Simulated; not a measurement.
Input:

Input:
```yaml
crystal:
  periodic: [false, false, false]
  atoms:
    - {symbol: C, position_ang: [-1.78945439, -0.24394235, -0.01099772]}
    - {symbol: O, position_ang: [-1.36777037, -1.23268561, -0.61680162]}
    - {symbol: O, position_ang: [-0.62087566, 0.69070529, 0.44092792]}
    - {symbol: C, position_ang: [0.65348294, 0.29825911, 0.11330285]}
    - {symbol: H, position_ang: [1.15870765, 1.04354676, -0.52929826]}
    - {symbol: H, position_ang: [1.27741848, 0.14248679, 1.01338736]}
    - {symbol: H, position_ang: [0.60070209, -0.65994816, -0.44155249]}
basis:
  gaussian:
    orbitals: def2-TZVP
hamiltonian:
  xc: b3lyp
  dispersion: d3bj
total_charge: -1
relax: {f_tol: 0.002, max_steps: 150}
```

### Question
Which total energy does the run end on?

### Answer
-228.54553 Eh (B3LYP-D3(BJ)/def2-TZVP). The basis has 142 functions. The run takes roughly 70 core-seconds.
